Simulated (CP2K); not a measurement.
**GFN2-xTB run of C2HF2O (SMILES O=[C]C(F)F)**

Aim: the energy change on altering one bond length of C2HF2O at GFN2-xTB, from 2 runs. 

The results are computed with CP2K 2026.2.

### 1 The system as given

C2HF2O: 6 atoms, total charge 0, spin state doublet. As SMILES, `O=[C]C(F)F`. Geometry: relaxed at GFN2-xTB. This is one conformer, not always the lowest.

Bond lengths: O1–C2 1.179 Å, C2–C3 1.508 Å, C3–F4 1.355 Å, C3–F5 1.345 Å, C3–H6 1.106 Å. Angles: O1–C2–C3 130.9°, C2–C3–F4 113.0°, C2–C3–F5 111.6°, F4–C3–F5 106.7°, C2–C3–H6 108.3°, F4–C3–H6 108.7°, F5–C3–H6 108.4°.

### 2 A single-point energy at GFN2-xTB

File molecule.inp:

```
&GLOBAL
  PROJECT molecule
  RUN_TYPE ENERGY
  PRINT_LEVEL MEDIUM
&END

&FORCE_EVAL
  METHOD QUICKSTEP
  &DFT
    MULTIPLICITY 2
    LSD T
    &QS
      METHOD XTB
      EPS_DEFAULT 1.0E-10
      &XTB
        GFN_TYPE TBLITE
        &TBLITE
          METHOD GFN2
        &END
        CHECK_ATOMIC_CHARGES F
      &END
    &END
    &POISSON
      PERIODIC NONE
      POISSON_SOLVER ANALYTIC
    &END
    &SCF
      SCF_GUESS ATOMIC
      EPS_SCF 1.0E-07
      MAX_SCF 150
      ADDED_MOS 8
      &DIAGONALIZATION
        ALGORITHM STANDARD
      &END
      &MIXING
        METHOD DIRECT_P_MIXING
        ALPHA 0.4
      &END
      &SMEAR ON
        METHOD FERMI_DIRAC
        ELECTRONIC_TEMPERATURE [K] 300
      &END
    &END
    &PRINT
      &MOMENTS
        PERIODIC F
        REFERENCE COM
        MAX_MOMENT 1
      &END
      &MO ON
        ENERGIES T
        OCCUPATION_NUMBERS T
        NDIGITS 6
        &EACH
          QS_SCF 0
        &END
        ADD_LAST NUMERIC
      &END
      &HIRSHFELD OFF
      &END
    &END
  &END
  &SUBSYS
    &CELL
      ABC 12.2 13 11.8
      PERIODIC NONE
    &END
    &COORD
      O      0.874420    -1.726950     0.579190
      C      0.910850    -0.610640     0.202210
      C     -0.196900     0.371530    -0.083060
      F     -1.316320    -0.218130    -0.568970
      F      0.178190     1.291610    -0.988950
      H     -0.450240     0.892590     0.859590
    &END
    &TOPOLOGY
      &CENTER_COORDINATES
      &END
    &END
  &END
&END
```

Command:

```sh
$ OMP_NUM_THREADS=1 cp2k.psmp -i molecule.inp > molecule.out 2>&1
```

Log (excerpt; [...] marks lines left out):

```text
CP2K| version string:                                       CP2K version 2026.2
[...]
 GLOBAL| Method name                                                        CP2K
[...]
 GLOBAL| Run type                                                         ENERGY
[...]
 *** WARNING in qs_environment.F:2191 :: More ADDED_MOs requested for beta ***
 *** spin than available.                                                  ***
[...]
                             - Atoms:                                          6
[...]
                             - Spherical basis functions:                     21
[...]
 Number of electrons:                                                         15
[...]
  *** SCF run converged in    17 steps ***
[...]
  Fermi energy:                                                -0.36962119332149
[...]
 TB_DIPOLE| Moment [Debye]          0.49857739       0.89244372       1.45476599
 TB_DIPOLE| Derivative [a.u.]       0.00000000       0.00000000       0.00000000
[...]
 ENERGY| Total FORCE_EVAL ( QS ) energy [hartree]            -18.215536773420425
[...]
```

Run time: 0.22 s. Hardware: 1 thread of Arm Neoverse V2, shared host.

### 3 The distorted shape, same level

File molecule.inp:

```
&GLOBAL
  PROJECT_NAME molecule
  RUN_TYPE ENERGY
  PRINT_LEVEL MEDIUM
&END GLOBAL

&FORCE_EVAL
  METHOD QS
  &DFT
    MULTIPLICITY 2
    LSD T
    &QS
      METHOD XTB
      EPS_DEFAULT 1.0E-10
      &XTB
        GFN_TYPE TBLITE
        &TBLITE
          METHOD GFN2
        &END TBLITE
        CHECK_ATOMIC_CHARGES F
      &END XTB
    &END QS
    &POISSON
      PERIODIC NONE
      POISSON_SOLVER ANALYTIC
    &END POISSON
    &SCF
      SCF_GUESS ATOMIC
      EPS_SCF 1.0E-07
      MAX_SCF 150
      ADDED_MOS 8
      &DIAGONALIZATION
        ALGORITHM STANDARD
      &END DIAGONALIZATION
      &MIXING
        METHOD DIRECT_P_MIXING
        ALPHA 0.4
      &END MIXING
      &SMEAR ON
        METHOD FERMI_DIRAC
        ELECTRONIC_TEMPERATURE [K] 300
      &END SMEAR
    &END SCF
    &PRINT
      &MOMENTS
        PERIODIC F
        REFERENCE COM
        MAX_MOMENT 1
      &END MOMENTS
      &MO ON
        ENERGIES T
        OCCUPATION_NUMBERS T
        NDIGITS 6
        &EACH
          QS_SCF 0
        &END EACH
        ADD_LAST NUMERIC
      &END MO
      &HIRSHFELD OFF
      &END HIRSHFELD
    &END PRINT
  &END DFT
  &SUBSYS
    &CELL
      ABC 12.2 13.6 12.4
      PERIODIC NONE
    &END CELL
    &COORD
      O      0.649371    -2.278987     1.122713
      C      0.685801    -1.162677     0.745733
      C     -0.421949    -0.180507     0.460463
      F     -1.541369    -0.770167    -0.025447
      F      0.178190     1.291610    -0.988950
      H     -0.675289     0.340553     1.403113
    &END COORD
    &TOPOLOGY
      &CENTER_COORDINATES
      &END CENTER_COORDINATES
    &END TOPOLOGY
  &END SUBSYS
&END FORCE_EVAL
```

Command:

```sh
$ OMP_NUM_THREADS=1 cp2k.psmp molecule.inp > molecule.out
```

Log (excerpt; [...] marks lines left out):

```text
CP2K| version string:                                       CP2K version 2026.2
[...]
 GLOBAL| Method name                                                        CP2K
[...]
 GLOBAL| Run type                                                         ENERGY
[...]
 *** WARNING in qs_environment.F:2191 :: More ADDED_MOs requested for beta ***
 *** spin than available.                                                  ***
[...]
                             - Atoms:                                          6
[...]
                             - Spherical basis functions:                     21
[...]
 Number of electrons:                                                         15
[...]
  *** SCF run converged in    40 steps ***
[...]
  Fermi energy:                                                -0.40843346266659
[...]
 TB_DIPOLE| Moment [Debye]          0.23622514      -1.68548782       3.22432755
 TB_DIPOLE| Derivative [a.u.]       0.00000000       0.00000000       0.00000000
[...]
 ENERGY| Total FORCE_EVAL ( QS ) energy [hartree]            -18.120291857954911
[...]
```

Run time: 0.26 s. Hardware: 1 thread of Arm Neoverse V2, shared host.

### 4 Summary of results

Level: GFN2-xTB.

```
                                                         quantity         value
                                        first shape: total energy  -18.21554 Eh
           first shape: dipole moment (from atomic charges alone)        1.78 D
                  first shape: HOMO energy (highest over α and β)     -10.36 eV
                   first shape: LUMO energy (lowest over α and β)      -9.76 eV
                                    distorted shape: total energy  -18.12029 Eh
       distorted shape: dipole moment (from atomic charges alone)        3.65 D
              distorted shape: HOMO energy (highest over α and β)     -11.29 eV
               distorted shape: LUMO energy (lowest over α and β)     -10.94 eV
energy change with the C3–F5 bond stretched from 1.345 to 2.151 Å      2.592 eV
```

**Reading.** With the C3–F5 bond stretched from 1.345 to 2.151 Å the energy rises by 2.59 eV (60 kcal/mol). The dipole (first shape) comes from point charges on the atoms alone, without atomic dipoles, so it is partial. The dipole (distorted shape) comes from point charges on the atoms alone, without atomic dipoles, so it is partial.
